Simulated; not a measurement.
Match the barriers

Saddle point of CH$_{6}$N$_{2}$O$_{2}$, singlet (CH₃NO₂ ([NH2][C]([O])[OH]) + NH₃ → CH₃NO₂ ([NH][C]([OH])[OH]) + NH₃; bonds formed: H1–N7, O5–H6; bonds broken: H1–N2, H6–N7), PBE0-D4/def2-TZVP structure:

H1  (0.074, -1.279, 0.134)
N2  (1.163, -0.179, -0.261)
C3  (0.499, 0.938, -0.232)
O4  (1.139, 2.094, -0.525)
O5  (-0.738, 1.041, 0.055)
H6  (-1.135, -0.262, 0.306)
N7  (-0.983, -1.399, 0.404)
H8  (2.131, -0.040, -0.512)
H9  (0.474, 2.788, -0.446)
H10  (-1.117, -1.756, 1.341)
H11  (-1.506, -1.947, -0.266)
(Å)

Computed with an electronic-structure code (basis: def2-TZVPP, with def2-QZVPP for the basis limit); correlated methods freeze the cores. B3LYP uses VWN-RPA correlation. Extrapolation: Hartree–Fock as exp(−7.88 √X), correlation as X^−2.97. Four methods, as single points on the PBE0-D4 structures, gave these electronic barriers from the start structure: 17.64, 22.13, 25.46, 34.28 kcal/mol.

Q: The methods were, in alphabetical order, B3LYP-D4, BHLYP-D4, HF, PBE-D4. Which gave which? (Judge from chemistry; the calculation decides.)

A: By the calculation: PBE-D4 17.64; B3LYP-D4 22.13; BHLYP-D4 25.46; HF 34.28 kcal/mol. For comparison, CCSD(T) at an estimated basis limit (MP2 extrapolated from triple and quadruple zeta, plus CCSD(T) − MP2 in triple zeta) gives 22.75 kcal/mol.

The T1 diagnostic stays at or below 0.014.

Labels in which every atom is bracketed show which atoms are joined, not bond orders.

For scale, one of the runs: CCSD(T)/def2-TZVPP, 239 basis functions, launched by `dft run in.yaml --threads 4 --pin off --events-out ev --progress --plain --max-ram 9574MiB`. The run took 98 s on 4 CPU threads of a Oxide Virtual Turin-like (shared host), with 5 GiB of host memory at its peak.
